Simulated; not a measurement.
Input (CCSD(T)/aug-cc-pV(D+d)Z): A basis named .json is the Basis Set Exchange file of that set.

Input:
```yaml
crystal:
  periodic: [false, false, false]
  atoms:
    - {symbol: Si, position_ang: [-0.04116040, 0.00557533, -0.09268216]}
    - {symbol: H, position_ang: [0.36192716, 1.44513905, 0.31573958]}
    - {symbol: H, position_ang: [-1.19203177, 0.18280433, 0.92992068]}
    - {symbol: H, position_ang: [1.48015456, -0.22183166, -0.28114553]}
    - {symbol: H, position_ang: [-0.07380436, -1.48416638, 0.33303557]}
basis:
  gaussian:
    orbitals: aug-cc-pV_D+d_Z.json
magnetization: {spin_polarized: true, initial_magnetization: 2}
correlation: {method: ccsd_t, electrons: outside_noble_gas}
output: {forces: true}
```

Output:

```
WARN dft: RAYON_NUM_THREADS=1 ignored (pool sized by the plan → 1); use --threads N
Functional definition: HF
integrals: 0.07 GiB planned
680 factors; integrals over basis functions are off by at most 5.4e-4 eV
mean field: 0.13 GiB planned
mean field evaluation 1: about -7919.8741 eV, gradient 7.4e0 eV
mean field evaluation 2: about -7919.8748 eV, gradient 7.4e0 eV
mean field evaluation 4: about -7920.6497 eV, gradient 9.9e-1 eV
mean field evaluation 8: about -7920.6753 eV, gradient 2.6e-4 eV
mean field evaluation 16: about -7920.6744 eV, gradient 9.7e-2 eV
mean field -7920.67528199 eV, -291.0794477868 hartree, gradient 3.0e-6 eV, S^2 2.037901; 0 other end points of the search recorded, 0 dependent functions left out
5 core orbitals not correlated
reference -7920.67528199 eV, -291.0794477868 hartree; 5, 3 occupied and 58, 60 virtual orbitals, 680 factors
densities: 0.34 GiB planned
second order -3.23897401 eV of doubles, -0.00000000 eV of singles
coupled cluster: 0.25 GiB planned
cycle   1  -3.86921240 eV  change   -6.3e-1 eV  update   6.8e-2
cycle   2  -4.14345259 eV  change   -2.7e-1 eV  update   3.0e-2
cycle   3  -4.16316855 eV  change   -2.0e-2 eV  update   9.5e-3
cycle   4  -4.16433296 eV  change   -1.2e-3 eV  update   2.7e-3
cycle   5  -4.16401432 eV  change    3.2e-4 eV  update   1.0e-3
cycle   6  -4.16402249 eV  change   -8.2e-6 eV  update   3.9e-4
cycle   7  -4.16420973 eV  change   -1.9e-4 eV  update   1.2e-4
cycle   8  -4.16417036 eV  change    3.9e-5 eV  update   4.0e-5
cycle   9  -4.16415207 eV  change    1.8e-5 eV  update   1.4e-5
cycle  10  -4.16415941 eV  change   -7.3e-6 eV  update   3.8e-6
cycle  11  -4.16415967 eV  change   -2.6e-7 eV  update   1.2e-6
cycle  12  -4.16415931 eV  change    3.6e-7 eV  update   4.1e-7
perturbative correction -0.12475913 eV, -0.0045848133 hartree
the calculation of the forces begins
Total energy: -7924.96420044 eV, -291.2370626323 hartree
Atom 0 at    -0.041160     0.005575    -0.092682 Å, force    -0.053916     0.007303    -0.121404 eV/Å
Atom 1 at     0.361927     1.445139     0.315740 Å, force     0.033151     0.130424     0.029570 eV/Å
Atom 2 at    -1.192032     0.182804     0.929921 Å, force    -0.107163     0.016442     0.085027 eV/Å
Atom 3 at     1.480155    -0.221832    -0.281146 Å, force     0.134120    -0.020094    -0.024325 eV/Å
Atom 4 at    -0.073804    -1.484166     0.333036 Å, force    -0.006193    -0.134076     0.031132 eV/Å
Dipole moment:     0.005887    -0.000797     0.013257 e Å
```
